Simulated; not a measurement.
A nudged elastic band was laid between two geometries of C2HLi (4 atoms, charge 0, multiplicity 1).

Method: UKS revPBE-D4/def2-SVP.

```
movable images  : 9
climbing image  : yes
spring          : 5.0 eV/Å²
optimiser       : quadratic models (default)
start path      : through a guess of the saddle point
force threshold : 0.05 eV/Å
iteration limit : 60
end points      : relaxed
```

Initial state:

```xyz
4
Properties=species:S:1:pos:R:3
Li -2.208 0.447 -0.467
C -0.389 0.069 -0.089
C 0.806 -0.180 0.160
H 1.847 -0.396 0.375
```

Final state:

```xyz
4
Properties=species:S:1:pos:R:3
Li -1.794 0.339 -0.660
C -0.074 0.016 0.143
C 0.946 -0.151 0.920
H 0.978 -0.265 -0.423
```

**Question.** What changes between the two ends?

**Answer.** Bonds formed: C2–H4.

**Question.** Give the energies along the band, and the barrier.

**Answer.** The forces met the threshold. The highest image is number 9 of 0 to 10, 1.60 eV above the first end and 0.03 eV above the last; the last end lies 1.57 eV above the first. A vibrational analysis at the climbing image gives one clearly imaginary mode, 732i cm⁻¹: a first-order saddle point.

| image | path coordinate (Å) | energy (eV) | C2–H4 (Å) |
| --- | --- | --- | --- |
| 0 | 0.00 | 0.00 | 2.33 |
| 1 | 0.20 | 0.01 | 2.33 |
| 2 | 0.41 | 0.05 | 2.33 |
| 3 | 0.61 | 0.10 | 2.33 |
| 4 | 0.81 | 0.18 | 2.31 |
| 5 | 1.01 | 0.42 | 2.22 |
| 6 | 1.22 | 0.76 | 2.06 |
| 7 | 1.42 | 1.15 | 1.86 |
| 8 | 1.62 | 1.47 | 1.65 |
| 9 | 1.83 | 1.60 | 1.42 |
| 10 | 2.04 | 1.57 | 1.23 |

**Question.** What is the geometry of the highest image?

**Answer.** 
```xyz
4
Properties=species:S:1:pos:R:3
Li -1.854 0.345 -0.671
C -0.149 0.047 0.182
C 0.946 -0.151 0.828
H 1.113 -0.302 -0.360
```

**Question.** What are the harmonic wavenumbers there?

**Answer.** 732i, 147, 219, 621, 1831, 2500 cm⁻¹.

The band took 11 iterations and roughly 120 core-seconds.

Run time: 120 s on 1 thread of Arm Neoverse V2, on a shared host, peak memory 0.1 GiB.
